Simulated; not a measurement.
## Nudged elastic band run: H₉NSi₂

The input (input.yaml):

```yaml
crystal:
  periodic: [false, false, false]
  atoms:
    - { symbol: Si, position_ang: [-0.063011, 0.363937, 0.184195] }
    - { symbol: "N", position_ang: [0.069381, 0.424661, 1.916745] }
    - { symbol: H, position_ang: [-0.762695, 0.637362, 2.452391] }
    - { symbol: H, position_ang: [0.606429, -0.296136, 2.381171] }
    - { symbol: Si, position_ang: [2.090414, 0.348559, -0.725062] }
    - { symbol: H, position_ang: [2.896226, -0.777725, -0.165831] }
    - { symbol: H, position_ang: [2.031765, 0.177277, -2.206548] }
    - { symbol: H, position_ang: [2.810848, 1.619599, -0.427885] }
    - { symbol: H, position_ang: [-0.790688, 1.594212, -0.241442] }
    - { symbol: H, position_ang: [-0.827831, -0.796356, -0.385442] }
    - { symbol: H, position_ang: [1.349155, -2.902874, 1.280502] }
    - { symbol: H, position_ang: [0.615006, -2.894715, 1.159006] }
basis:
  gaussian: { orbitals: "6-31G*" }
hamiltonian:
  xc: pbe0
  dispersion: d4
neb:
  order_check: false
  images: 5
  f_tol: 0.05
  max_iterations: 60
  final_atoms:
    - { symbol: Si, position_ang: [-0.25731052, -0.59012273, -0.58710649] }
    - { symbol: "N", position_ang: [0.84249824, -0.22850918, 2.18564947] }
    - { symbol: H, position_ang: [0.13462374, 0.40628374, 2.54425789] }
    - { symbol: H, position_ang: [1.7246654, 0.04373174, 2.61072497] }
    - { symbol: Si, position_ang: [1.93531851, 0.19788585, -0.55112794] }
    - { symbol: H, position_ang: [2.85946302, -0.77670002, 0.09710018] }
    - { symbol: H, position_ang: [2.45722807, 0.41597186, -1.93891357] }
    - { symbol: H, position_ang: [2.03977363, 1.5111124, 0.14788518] }
    - { symbol: H, position_ang: [-1.19039167, 0.35499182, 0.0926176] }
    - { symbol: H, position_ang: [-0.76799447, -0.75621641, -1.98519497] }
    - { symbol: H, position_ang: [-0.37004815, -1.92725239, 0.06461285] }
    - { symbol: H, position_ang: [0.61717319, -1.15337568, 2.54129483] }
  initial_path:
    images:
      - { positions_ang: [[-0.063011, 0.363937, 0.184195], [0.069381, 0.424661, 1.916745], [-0.762695, 0.637362, 2.452391], [0.606429, -0.296136, 2.381171], [2.090414, 0.348559, -0.725062], [2.896226, -0.777725, -0.165831], [2.031765, 0.177277, -2.206548], [2.810848, 1.619599, -0.427885], [-0.790688, 1.594212, -0.241442], [-0.827831, -0.796356, -0.385442], [1.349155, -2.902874, 1.280502], [0.615006, -2.894715, 1.159006]] }
      - { positions_ang: [[-0.04372462, 0.23313866, 0.12187127], [0.04522647, 0.28766156, 2.00010134], [-0.79941472, 0.33553272, 2.53599878], [0.69351926, -0.0920819, 2.48418516], [2.08929142, 0.23473692, -0.73167515], [2.78978067, -0.97209308, -0.4063685], [2.0655263, 0.34394596, -2.15139828], [2.8502129, 1.32247833, -0.21683086], [-0.76764038, 1.44165784, -0.33129545], [-0.77345189, -0.94594548, -0.41190082], [1.21510218, -2.39859272, 1.04628609], [0.66057142, -2.29263782, 1.28282642]] }
      - { positions_ang: [[-0.02443824, 0.10234033, 0.05954755], [0.02107194, 0.15066213, 2.08345767], [-0.83613445, 0.03370345, 2.61960656], [0.78060951, 0.1119722, 2.58719932], [2.08816884, 0.12091483, -0.73828831], [2.68333533, -1.16646116, -0.64690599], [2.0992876, 0.51061493, -2.09624856], [2.88957781, 1.02535766, -0.00577671], [-0.74459276, 1.28910367, -0.4211489], [-0.71907278, -1.09553496, -0.43835964], [1.08104935, -1.89431143, 0.81207018], [0.70613685, -1.69056064, 1.40664683]] }
      - { positions_ang: [[-0.00515186, -0.02845801, -0.00277618], [-0.0030826, 0.01366269, 2.16681401], [-0.87285417, -0.26812583, 2.70321435], [0.86769977, 0.3160263, 2.69021348], [2.08704626, 0.00709275, -0.74490146], [2.57689, -1.36082924, -0.88744349], [2.13304889, 0.67728389, -2.04109884], [2.92894271, 0.72823699, 0.20527743], [-0.72154514, 1.13654951, -0.51100236], [-0.66469367, -1.24512444, -0.46481846], [0.94699653, -1.39003015, 0.57785427], [0.75170227, -1.08848346, 1.53046725]] }
      - { positions_ang: [[-0.08920475, -0.21567958, -0.19755295], [0.27877768, -0.06706126, 2.17309249], [-0.5370282, -0.04332264, 2.65022886], [1.15335498, 0.22526145, 2.66371731], [2.03647034, 0.07069045, -0.68031029], [2.67108101, -1.1661195, -0.55926227], [2.24110862, 0.59017988, -2.00703708], [2.63255302, 0.98919546, 0.18614668], [-0.87782732, 0.87603028, -0.3097957], [-0.69912727, -1.0821551, -0.97161063], [0.50798164, -1.56910423, 0.4067738], [0.70685925, -1.1101142, 1.86740977]] }
      - { positions_ang: [[-0.17325763, -0.40290116, -0.39232972], [0.56063796, -0.14778522, 2.17937098], [-0.20120223, 0.18148055, 2.59724337], [1.43901019, 0.1344966, 2.63722114], [1.98589442, 0.13428815, -0.61571912], [2.76527201, -0.97140976, -0.23108104], [2.34916835, 0.50307587, -1.97297532], [2.33616332, 1.25015393, 0.16701593], [-1.03410949, 0.61551105, -0.10858905], [-0.73356087, -0.91918576, -1.4784028], [0.06896674, -1.74817831, 0.23569332], [0.66201622, -1.13174494, 2.2043523]] }
      - { positions_ang: [[-0.25731052, -0.59012273, -0.58710649], [0.84249824, -0.22850918, 2.18564947], [0.13462374, 0.40628374, 2.54425789], [1.7246654, 0.04373174, 2.61072497], [1.93531851, 0.19788585, -0.55112794], [2.85946302, -0.77670002, 0.09710018], [2.45722807, 0.41597186, -1.93891357], [2.03977363, 1.5111124, 0.14788518], [-1.19039167, 0.35499182, 0.0926176], [-0.76799447, -0.75621641, -1.98519497], [-0.37004815, -1.92725239, 0.06461285], [0.61717319, -1.15337568, 2.54129483]] }
```

Run as:

```bash
$ dft run input.yaml --threads 1 --pin off --max-ram 2048MiB --backend cpu --events-out ev --progress --plain --runs-dir out
```

Output, in part (warnings, iteration lines, the closing report on the highest movable image, with atoms numbered from 0):

```
NEB end point (image 0): max|allowed force component| = 7.132e-3 eV/Å (the criterion of neb.relax_end_points is 1.000e-2)
NEB end point (image 6): max|allowed force component| = 1.196e-2 eV/Å (the criterion of neb.relax_end_points is 1.000e-2)
NEB iter   1: max|band force component| = 6.786e0 eV/Å  barrier→ = 3.4842 eV  barrier← = 3.6145 eV  Δτ_max = 0.2000 Å  (163 SCF iters)
NEB iter   2: max|band force component| = 2.412e0 eV/Å  barrier→ = 2.5097 eV  barrier← = 2.6400 eV  Δτ_max = 0.2000 Å  (129 SCF iters)
NEB iter   3: max|band force component| = 2.198e0 eV/Å  barrier→ = 2.2881 eV  barrier← = 2.4184 eV  Δτ_max = 0.2000 Å  (127 SCF iters)
NEB iter   4: max|band force component| = 6.603e-1 eV/Å  barrier→ = 2.3455 eV  barrier← = 2.4758 eV  Δτ_max = 0.2000 Å  (129 SCF iters)
NEB iter   5: max|band force component| = 7.226e-1 eV/Å  barrier→ = 2.3374 eV  barrier← = 2.4677 eV  Δτ_max = 0.1008 Å  (127 SCF iters)
NEB iter   6: max|band force component| = 6.998e-1 eV/Å  barrier→ = 2.2037 eV  barrier← = 2.3340 eV  Δτ_max = 0.0964 Å  (129 SCF iters)
NEB iter   7: max|band force component| = 6.723e-1 eV/Å  barrier→ = 2.0522 eV  barrier← = 2.1824 eV  Δτ_max = 0.0990 Å  (129 SCF iters)
NEB iter   8: max|band force component| = 7.475e-1 eV/Å  barrier→ = 1.9134 eV  barrier← = 2.0437 eV  Δτ_max = 0.0502 Å  (130 SCF iters)
NEB iter   9: max|band force component| = 5.330e-1 eV/Å  barrier→ = 1.8391 eV  barrier← = 1.9694 eV  Δτ_max = 0.0498 Å  (125 SCF iters)
NEB iter  10: max|band force component| = 7.431e-1 eV/Å  barrier→ = 1.7467 eV  barrier← = 1.8770 eV  CI = image 3  Δτ_max = 0.1013 Å  (126 SCF iters)
NEB iter  11: max|band force component| = 6.671e-1 eV/Å  barrier→ = 1.8483 eV  barrier← = 1.9785 eV  CI = image 3  Δτ_max = 0.1903 Å  (124 SCF iters)
NEB iter  12: max|band force component| = 6.907e-1 eV/Å  barrier→ = 1.9029 eV  barrier← = 2.0331 eV  CI = image 3  Δτ_max = 0.2000 Å  (124 SCF iters)
NEB iter  13: max|band force component| = 6.847e-1 eV/Å  barrier→ = 1.8827 eV  barrier← = 2.0130 eV  CI = image 3  Δτ_max = 0.1008 Å  (128 SCF iters)
NEB iter  14: max|band force component| = 6.655e-1 eV/Å  barrier→ = 1.9218 eV  barrier← = 2.0521 eV  CI = image 3  Δτ_max = 0.0993 Å  (127 SCF iters)
NEB iter  15: max|band force component| = 4.658e-1 eV/Å  barrier→ = 1.8765 eV  barrier← = 2.0067 eV  CI = image 3  Δτ_max = 0.1007 Å  (123 SCF iters)
NEB iter  16: max|band force component| = 3.709e-1 eV/Å  barrier→ = 1.8900 eV  barrier← = 2.0203 eV  CI = image 3  Δτ_max = 0.1965 Å  (122 SCF iters)
NEB iter  17: max|band force component| = 2.811e-1 eV/Å  barrier→ = 1.8528 eV  barrier← = 1.9830 eV  CI = image 3  Δτ_max = 0.0430 Å  (121 SCF iters)
NEB iter  18: max|band force component| = 1.936e-1 eV/Å  barrier→ = 1.8458 eV  barrier← = 1.9760 eV  CI = image 3  Δτ_max = 0.0671 Å  (120 SCF iters)
NEB iter  19: max|band force component| = 1.368e-1 eV/Å  barrier→ = 1.8417 eV  barrier← = 1.9720 eV  CI = image 3  Δτ_max = 0.0984 Å  (129 SCF iters)
NEB iter  20: max|band force component| = 8.236e-2 eV/Å  barrier→ = 1.8340 eV  barrier← = 1.9643 eV  CI = image 3  Δτ_max = 0.0984 Å  (123 SCF iters)
NEB iter  21: max|band force component| = 1.253e-1 eV/Å  barrier→ = 1.8277 eV  barrier← = 1.9580 eV  CI = image 3  Δτ_max = 0.0492 Å  (125 SCF iters)
NEB iter  22: max|band force component| = 8.474e-2 eV/Å  barrier→ = 1.8243 eV  barrier← = 1.9545 eV  CI = image 3  Δτ_max = 0.0492 Å  (122 SCF iters)
NEB iter  23: max|band force component| = 7.519e-2 eV/Å  barrier→ = 1.8215 eV  barrier← = 1.9518 eV  CI = image 3  Δτ_max = 0.0492 Å  (115 SCF iters)
NEB iter  24: max|band force component| = 7.409e-2 eV/Å  barrier→ = 1.8192 eV  barrier← = 1.9495 eV  CI = image 3  Δτ_max = 0.0493 Å  (113 SCF iters)
NEB iter  25: max|band force component| = 1.232e-1 eV/Å  barrier→ = 1.8186 eV  barrier← = 1.9488 eV  CI = image 3  Δτ_max = 0.0246 Å  (122 SCF iters)
NEB iter  26: max|band force component| = 6.897e-2 eV/Å  barrier→ = 1.8166 eV  barrier← = 1.9469 eV  CI = image 3  Δτ_max = 0.0482 Å  (115 SCF iters)
NEB iter  27: max|band force component| = 5.558e-2 eV/Å  barrier→ = 1.8158 eV  barrier← = 1.9460 eV  CI = image 3  Δτ_max = 0.0190 Å  (114 SCF iters)
NEB iter  28: max|band force component| = 5.810e-2 eV/Å  barrier→ = 1.8152 eV  barrier← = 1.9455 eV  CI = image 3  Δτ_max = 0.0158 Å  (109 SCF iters)
NEB iter  29: max|band force component| = 6.743e-2 eV/Å  barrier→ = 1.8146 eV  barrier← = 1.9449 eV  CI = image 3  Δτ_max = 0.0128 Å  (102 SCF iters)
NEB iter  30: max|band force component| = 5.073e-2 eV/Å  barrier→ = 1.8143 eV  barrier← = 1.9446 eV  CI = image 3  Δτ_max = 0.0086 Å  (98 SCF iters)
NEB iter  31: max|band force component| = 4.418e-2 eV/Å  barrier→ = 1.8141 eV  barrier← = 1.9443 eV  CI = image 3  Δτ_max = 0.0000 Å  (218 SCF iters)
Total energy: -17380.02167922 eV, -638.7040161093 hartree
Atom 0 at     0.075944    -0.185608     0.086909 Å, force    -0.009926    -0.006884     0.006441 eV/Å
Atom 1 at    -0.024426    -0.084985     1.974039 Å, force     0.045007     0.031334    -0.006980 eV/Å
Atom 2 at    -0.952458    -0.195711     2.381387 Å, force    -0.000278    -0.019969    -0.002293 eV/Å
Atom 3 at     0.445279     0.712015     2.403393 Å, force    -0.018388     0.007904     0.002715 eV/Å
Atom 4 at     2.193349     0.014355    -0.832891 Å, force     0.004881    -0.001375    -0.008297 eV/Å
Atom 5 at     2.594911    -1.285320    -1.433298 Å, force     0.000630     0.000758     0.002753 eV/Å
Atom 6 at     2.325593     1.085730    -1.871603 Å, force     0.001547    -0.000654     0.000202 eV/Å
Atom 7 at     3.131236     0.361778     0.275106 Å, force     0.000629     0.001850     0.003126 eV/Å
Atom 8 at    -0.710378     1.085284    -0.166733 Å, force    -0.001337     0.002061     0.000532 eV/Å
Atom 9 at    -0.816586    -1.261000    -0.410981 Å, force    -0.002492     0.001975     0.000387 eV/Å
Atom 10 at     1.124732    -1.685750     0.953994 Å, force    -0.003092     0.001553    -0.003539 eV/Å
Atom 11 at     0.637801    -1.062986     1.862476 Å, force    -0.017180    -0.018553     0.004951 eV/Å
Dipole moment:    -0.361715     0.394962     0.567341 e Å
```

It converged. Neighbouring images differ by up to 1.8 eV, so the band resolves the path poorly. A vibrational analysis at the climbing image gives one clearly imaginary mode, 1312i cm⁻¹: a first-order saddle point. The orbitals stay closed-shell, which can raise the energy where a bond breaks towards radicals; this wasn't checked here.

Final band (atoms are numbered from 1 in the order of the input):

```
image  path coordinate (Å)  energy (eV)  Si1–N2 (Å)  H11–H12 (Å)  Si1–H11 (Å)
    0                 0.00         0.00        1.74         0.74         3.72
    1                 1.59         0.03        1.74         0.74         3.88
    2                 3.19         0.03        1.74         0.75         3.36
    3                 4.78         1.81        1.89         1.20         2.03
    4                 6.73         0.16        2.57         2.21         1.50
    5                 8.69        -0.09        2.88         3.11         1.49
    6                10.64        -0.13        3.00         2.78         1.49
```

The run took 7.1 min on 1 thread of Arm Neoverse V2, on a shared host, peak memory 0.14 GiB.
